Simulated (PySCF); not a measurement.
## Deuteron quadrupole couplings in `CPC(C)(C)C`

Species: C₅H₁₃P.
Cartesian coordinates in Å at the GFN2-xTB level; atoms count from 1:
```
atom  x, y, z in Å
C1     2.3362    0.6231   -0.1308
P2     0.8759    0.4998   -1.2629
C3    -0.5078   -0.0387   -0.0898
C4    -0.9485    1.1783    0.7226
C5    -1.6553   -0.4931   -0.9948
C6    -0.1116   -1.1791    0.8446
H7     2.2219    1.4945    0.5122
H8     3.2193    0.7731   -0.7504
H9     2.4710   -0.2700    0.4739
H10    1.1643   -0.8046   -1.6938
H11   -1.8010    0.9260    1.3522
H12   -0.1432    1.5294    1.3658
H13   -1.2383    1.9920    0.0595
H14   -1.9223    0.2966   -1.6954
H15   -1.3661   -1.3730   -1.5677
H16   -2.5347   -0.7410   -0.4021
H17   -0.9948   -1.5462    1.3669
H18    0.3219   -2.0092    0.2878
H19    0.6034   -0.8485    1.5947
```

Level: PBE0/pcSseg-1 (PySCF, non-relativistic); Q(2H) = 0.00286 b; rigid geometry, the same for H and D, with no vibrational averaging.

Give the electric field gradient Vzz (the principal value of largest size), its asymmetry and the 2H coupling at each hydrogen.

```tsv
atom	bonded to	bond length (Å)	Vzz (au)	η	χzz (kHz)
H7	C1	1.089	0.3159	0.01	212
H8	C1	1.089	0.3156	0.01	212
H9	C1	1.087	0.3182	0.01	214
H10	P2	1.404	0.1924	0.09	129
H11	C4	1.089	0.3129	0.02	210
H12	C4	1.089	0.3137	0.02	211
H13	C4	1.089	0.3112	0.02	209
H14	C5	1.089	0.3111	0.02	209
H15	C5	1.089	0.3124	0.02	210
H16	C5	1.089	0.3136	0.02	211
H17	C6	1.090	0.3120	0.02	210
H18	C6	1.089	0.3123	0.02	210
H19	C6	1.088	0.3153	0.02	212
```

Average by the element that carries the hydrogen.

on C: 211 kHz over 12 positions, mean bond length 1.089 Å; on P: 129 kHz over 1 position, mean bond length 1.404 Å.

A static deuteron (I = 1) shows a doublet split by (3/2)χ, (3/4)χ(1 + η) and (3/4)χ(1 − η) with the field along z, y and x of the gradient. What are these for H8?

With |χ| = 212.1 kHz and η = 0.011: 318, 161 and 157 kHz, to first order and without motion.

Isolated species at its GFN2-xTB geometry, gas phase. GFN2-xTB bond lengths can be off by several hundredths of an ångström, more for odd bonds, and the gradients follow them. A larger basis could move these couplings by a tenth or more.

Cost: the PBE0/pcSseg-1 NMR shielding run behind this (19 atoms in its input) needed 36 s of wall time on one thread of Arm Neoverse N1, with a peak memory of 0.8 GiB. The host was shared with other jobs.
